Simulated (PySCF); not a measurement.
# Highest orbital energy against ionisation energy along the halogens

Calculated with PySCF 2.14, no spin-orbit coupling. Each cell gives −ε(HOMO) / ΔSCF in eV; NIST values include spin-orbit coupling, (s) semi-empirical, (t) theoretical.

```json
{"species": "F (aug-cc-pVQZ, non-relativistic)", "UHF": "18.503 / 15.653", "LDA": "10.369 / 17.959", "PBE": "10.309 / 17.658", "PBE0": "12.570 / 17.447", "r2SCAN": "10.792 / 17.537", "NIST (lowest levels)": "17.423"}
{"species": "Cl (aug-cc-pV(Q+d)Z, non-relativistic)", "UHF": "13.087 / 11.766", "LDA": "8.210 / 13.203", "PBE": "8.136 / 12.973", "PBE0": "9.605 / 12.956", "r2SCAN": "8.456 / 12.995", "NIST (lowest levels)": "12.968"}
{"species": "Br (aug-cc-pVQZ-PP with ECP10MDF, ECP)", "UHF": "11.774 / 10.708", "LDA": "7.531 / 12.026", "PBE": "7.411 / 11.748", "PBE0": "8.728 / 11.763", "r2SCAN": "7.740 / 11.830", "NIST (lowest levels)": "11.814"}
{"species": "I (aug-cc-pVQZ-PP with ECP28MDF, ECP)", "UHF": "10.409 / 9.537", "LDA": "6.864 / 10.789", "PBE": "6.719 / 10.501", "PBE0": "7.866 / 10.524", "r2SCAN": "6.994 / 10.530", "NIST (lowest levels)": "10.451"}
{"species": "At (aug-cc-pVQZ-PP with ECP60MDF, ECP)", "UHF": "9.775 / 8.973", "LDA": "6.526 / 10.260", "PBE": "6.351 / 9.949", "PBE0": "7.424 / 9.960", "r2SCAN": "6.600 / 9.925", "NIST (lowest levels)": "9.318"}
```

Task: How far is −ε(HOMO) from ΔSCF on average for each method, and why?

Result: UHF 1.38 eV; LDA -4.95 eV; PBE -4.78 eV; PBE0 -3.29 eV; r2SCAN -4.45 eV. Hartree-Fock orbital energies lack relaxation and so exceed the ΔSCF value; semilocal functionals have convex E(N) from self-interaction, so their HOMO lies far too high; exact exchange moves hybrids part of the way back.
